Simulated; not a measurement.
An input meant for (H2Al-mu-H)2 (Al₂H₆) (charge 0, singlet).

```yaml
crystal:
  periodic: [false, false, false]
  atoms:
    - {symbol: Al, position_ang: [-0.387752, 0.457601, -1.152453]}
    - {symbol: H, position_ang: [0.050137, 1.937746, -1.477023]}
    - {symbol: H, position_ang: [-1.231182, -0.530460, -2.047211]}
    - {symbol: H, position_ang: [-0.978163, 0.388980, 0.483275]}
    - {symbol: Al, position_ang: [0.386624, -0.458479, 1.152459]}
    - {symbol: H, position_ang: [1.229481, 0.542652, 2.032948]}
    - {symbol: H, position_ang: [-0.041424, -1.937853, 1.493743]}
    - {symbol: H, position_ang: [0.972279, -0.400188, -0.485748]}
basis:
  gaussian: {orbitals: def2-SVP}
magnetization: {spin_polarized: true, initial_magnetization: 1}
hamiltonian: {xc: {name: HSE06}, dispersion: d3bjatm}
accuracy: high
output: {forces: true}
```

```sh
$ dft run in.yaml --threads 4 --pin off --events-out ev --progress --plain --max-ram 3916MiB
```

Output, abridged:

```
Error: a molecule whose nuclei and cores have a total charge of 32 cannot have a net charge of 0 together with 1 unpaired electrons
```

**Question.** What is wrong with this run?

**Answer.** The number of unpaired electrons doesn't fit the electron count. The input was rejected before any iteration.

The run behind this (8 atoms in its input) lasted 0.05 s of wall time on 4 threads of Arm Neoverse V1. The host was shared, so the time is rough. The program was a development build.
